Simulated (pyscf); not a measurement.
This saddle point was located with ωB97X-D3(BJ)/def2-SVP in PySCF.

```
Si
H 1 1.4847
H 1 1.4962 2 108.67
H 1 1.7029 2 91.51 3 165.33
H 4 1.0647 1 85.75 2 -95.22
S 5 1.5936 4 148.66 1 -5.75
H 6 1.3489 5 89.47 4 -88.59
S 1 2.1498 2 120.22 4 88.22
H 8 1.3474 1 98.49 2 -66.43
```
Charge 0, spin multiplicity 1.

Surface: singlet, charge 0. Lowest wavenumbers (cm⁻¹): 1368i, 64, 281, 321, 342.

**Question.** Name the species on either side of this saddle.

**Answer.** H₃Si–SH (SMILES [SiH3]S) + H₂S (SMILES S) ⇌ HS–SiH₂–SH (SMILES S[SiH2]S) + H₂ (SMILES [H][H]), a four-centre exchange read from left to right: H–Si, H–S broken and S–Si, H–H formed. At ωB97M-D3(BJ)/def2-TZVP it lies +186.0 kJ/mol from the left side and +227.9 kJ/mol from the right (each side as separated species at their lowest minima found). One saddle was located; it need not be the lowest between these sides.
